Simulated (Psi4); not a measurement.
# B2PLYP/def2-SVPD (density fitting for correlation) run of C3H3N (E-propargylimine)

Aim: the energy change on altering one bond length of C3H3N (E-propargylimine) at B2PLYP/def2-SVPD (density fitting for correlation), from 2 runs. 

The calculation is run with Psi4 1.11.

2 further runs of the same task are left out: 2 set aside as unsound or not needed. Runs told in other sessions of the task aren't counted.

### 1 The molecule

C3H3N has 7 atoms, charge 0, and is taken as a singlet. SMILES: `[H]/N=C/C#C`. Geometry: relaxed at PBE0-D4/def2-TZVP.

Bond lengths: N2–C3 1.269 Å, C3–C4 1.429 Å, C4–C5 1.201 Å, H1–N2 1.019 Å, C3–H6 1.096 Å, C5–H7 1.065 Å. Angles: N2–C3–C4 121.8°, C3–C4–C5 176.6°, N2–C3–H6 123.7°, C4–C3–H6 114.5°, H1–N2–C3 110.0°, C4–C5–H7 178.7°.

### 2 The energy at B2PLYP/def2-SVPD (density fitting for correlation)

The input, c3h3n.xyz:

```xyz
7
C3H3N
H      0.841710    -2.014980     1.203370
N      0.102900    -1.529480     0.695820
C      0.496610    -0.371020     0.360310
C     -0.343680     0.528040    -0.365300
C     -0.996310     1.332180    -0.974190
H      1.491240     0.025700     0.594490
H     -1.592480     2.029580    -1.514510
```

The input, c3h3n.py:

```python
import psi4

psi4.set_memory('2200 MB')
psi4.set_num_threads(1)
psi4.core.set_output_file('output.dat', False)

with open('c3h3n.xyz') as f:
    atoms = ''.join(f.readlines()[2:])
mol = psi4.geometry('0 1\n' + atoms + 'symmetry c1\nno_reorient\nno_com')

psi4.set_options({
    'basis': 'def2-SVPD',
    'puream': True,
    'e_convergence': 1e-09,
    'd_convergence': 1e-08,
    'scf_type': 'pk',
    'dft_radial_points': 99,
    'dft_spherical_points': 590,
    'num_frozen_docc': 4,
})

energy_value, wavefunction = psi4.energy("b2plyp", molecule=mol, return_wfn=True)
print(f'total energy {energy_value:.8f} hartree = {energy_value * 27.211386:.5f} eV')
```

Launch:

```bash
$ python c3h3n.py
```

output.dat:

```text
[...]
  Running in c1 symmetry.
[...]
  Nuclear repulsion =   90.453680095321630
[...]
  Multiplicity = 1
[...]
  Nalpha       = 14
  Nbeta        = 14
[...]
    Number of basis functions: 104
[...]
   @RKS iter   1:  -170.15286912316350   -6.48098e-01   4.95158e-03 DIIS/ADIIS
[...]
   @RKS iter  12:  -170.29462029677262   -3.43334e-11   7.46290e-09 DIIS
[...]
    Orbital Energies [Eh]
    ---------------------
    Doubly Occupied:
       1A    -14.858918     2A    -10.707930     3A    -10.648904
       4A    -10.644531     5A     -1.047803     6A     -0.883303
       7A     -0.759922     8A     -0.620739     9A     -0.607359
      10A     -0.549759    11A     -0.436189    12A     -0.360598
      13A     -0.348836    14A     -0.333444
[...]
  @RKS Final Energy:  -170.29462029677262
   => Energetics <=
    Nuclear Repulsion Energy =             90.4536800953216300
    One-Electron Energy =                -407.5548363328935579
    Two-Electron Energy =                 158.3689728278483528
    DFT Exchange-Correlation Energy =     -11.5624368870490777
    Empirical Dispersion Energy =           0.0000000000000000
    VV10 Nonlocal Energy =                  0.0000000000000000
    Total Energy =                       -170.2946202967726208
[...]
 Multipole Moments:
 ------------------------------------------------------------------------------------
     Multipole            Electronic (a.u.)      Nuclear  (a.u.)        Total (a.u.)
 ------------------------------------------------------------------------------------
 L = 1.  Multiply by 2.5417464519 to convert [e a0] to [Debye]
 Dipole X            :          7.4155476           -6.8020881            0.6134595
 Dipole Y            :          3.7843073           -3.2708514            0.5134560
 Dipole Z            :          1.3919533           -1.3624736            0.0294797
 Magnitude           :                                                    0.8005240
[...]
```

On the terminal:

```text
total energy -170.48503419 hartree = -4639.13407 eV
```

It took 24 s on 1 thread of Intel Xeon Platinum 8259CL at 2.50GHz (Skylake/Cascade Lake), shared host; peak memory 0.97 GiB.

### 3 The distorted shape at the same level

The input, c3h3n.in:

```
memory 2.2 GB

molecule system {
  0 1
  H      0.931145    -2.119601     1.284426
  N      0.192335    -1.634101     0.776876
  C      0.586045    -0.475641     0.441366
  C     -0.254245     0.423419    -0.284244
  C     -0.906875     1.227559    -0.893134
  H      1.580675    -0.078921     0.675546
  H     -1.592480     2.029580    -1.514510
  units angstrom
  symmetry c1
  no_reorient
  no_com
}

set globals {
  reference rks
  puream true
  e_convergence 1e-09
  d_convergence 1e-08
  scf_type pk
  dft_radial_points 99
  dft_spherical_points 590
  num_frozen_docc 4
}

e_tot = energy("b2plyp/def2-SVPD")
```

Launch:

```bash
$ psi4 -n 1 c3h3n.in c3h3n.out
```

c3h3n.out:

```text
[...]
  Running in c1 symmetry.
[...]
  Nuclear repulsion =   89.902363189532849
[...]
  Multiplicity = 1
[...]
  Nalpha       = 14
  Nbeta        = 14
[...]
    Number of basis functions: 104
[...]
   @RKS iter   1:  -170.12998898435274   -6.72960e-01   5.06443e-03 DIIS/ADIIS
[...]
   @RKS iter  12:  -170.28043976079763   -3.93356e-11   7.96947e-09 DIIS
[...]
    Orbital Energies [Eh]
    ---------------------
    Doubly Occupied:
       1A    -14.857772     2A    -10.707008     3A    -10.659463
       4A    -10.643717     5A     -1.046719     6A     -0.880748
       7A     -0.755783     8A     -0.607848     9A     -0.582769
      10A     -0.542134    11A     -0.435126    12A     -0.359476
      13A     -0.347602    14A     -0.332205
[...]
  @RKS Final Energy:  -170.28043976079763
   => Energetics <=
    Nuclear Repulsion Energy =             89.9023631895328492
    One-Electron Energy =                -406.5411985073033634
    Two-Electron Energy =                 157.8957773351882565
    DFT Exchange-Correlation Energy =     -11.5373817782153996
    Empirical Dispersion Energy =           0.0000000000000000
    VV10 Nonlocal Energy =                  0.0000000000000000
    Total Energy =                       -170.2804397607976341
[...]
 Multipole Moments:
 ------------------------------------------------------------------------------------
     Multipole            Electronic (a.u.)      Nuclear  (a.u.)        Total (a.u.)
 ------------------------------------------------------------------------------------
 L = 1.  Multiply by 2.5417464519 to convert [e a0] to [Debye]
 Dipole X            :          2.8103239           -2.2388814            0.5714425
 Dipole Y            :          9.1736605           -8.6088874            0.5647731
 Dipole Z            :         -2.7827416            2.7732147           -0.0095269
 Magnitude           :                                                    0.8034961
[...]
```

It took 23 s on 1 thread of Intel Xeon Platinum 8259CL at 2.50GHz (Skylake/Cascade Lake), shared host; peak memory 0.97 GiB.

### 4 Summary of results

Level: B2PLYP/def2-SVPD (density fitting for correlation), 4 core orbitals frozen.

| quantity | value |
| --- | --- |
| first shape: total energy | -170.48503 Eh |
| first shape: HOMO energy (SCF part's orbitals) | -9.07 eV |
| first shape: LUMO energy (SCF part's orbitals) | -0.08 eV |
| first shape: HOMO–LUMO gap (SCF part's orbitals) | 8.99 eV |
| distorted shape: total energy | -170.47194 Eh |
| distorted shape: HOMO energy (SCF part's orbitals) | -9.04 eV |
| distorted shape: LUMO energy (SCF part's orbitals) | -0.04 eV |
| distorted shape: HOMO–LUMO gap (SCF part's orbitals) | 9.00 eV |
| energy change with the C5–H7 bond stretched from 1.065 to 1.224 Å | 0.356 eV |

What this shows: With the C5–H7 bond stretched from 1.065 to 1.224 Å the energy rises by 0.36 eV (8.2 kcal/mol). The first shape isn't relaxed at this level, so the change isn't measured from a minimum.
